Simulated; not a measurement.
Volume per atom (Å³/atom) of solids drawn from the class of elemental solids other than molecular ones, at two levels: PBE (plane waves, PAW), and r²SCAN (PAW).

| solid | PBE | r²SCAN | shift (%) |
|---|---|---|---|
| hcp Ti | 17.39 | 17.31 | -0.5 |
| hcp Mg | 22.95 | 22.57 | -1.7 |
| hcp Y | 32.88 | 33.48 | +1.8 |
| hcp Tl | 31.43 | 30.14 | -4.1 |
| α-phase Ga | 20.29 | 19.19 | -5.4 |
| hcp Cd | 22.89 | 21.99 | -3.9 |
| hcp Sc | 24.65 | 24.92 | +1.1 |
| hcp Re | 14.95 | 14.70 | -1.7 |
| double-hcp La | 37.13 | 37.27 | +0.4 |
| hcp Ru | 13.77 | 13.49 | -2.0 |

The shifts run from -5.4 % to +1.8 %, with a median of -1.7 %.

Over all 10 rows r²SCAN is the larger in 3.

The program's runs of these crystals have no spin polarisation. Meta-GGA and hybrid levels favour moments, which can bear on hcp Ti, hcp Y, hcp Sc.

Spin–orbit coupling is left out, also for the solids with elements from indium on (hcp Tl, hcp Re, double-hcp La); its size isn't shown.

Caveats: PBE's cell of hcp Tl is about a tenth larger than the published one of the same phase, as PBE overestimates this metal's volume. The program's density-functional and Hartree–Fock values are scalar-relativistic unless marked +SOC, with PAW data made under PBE.
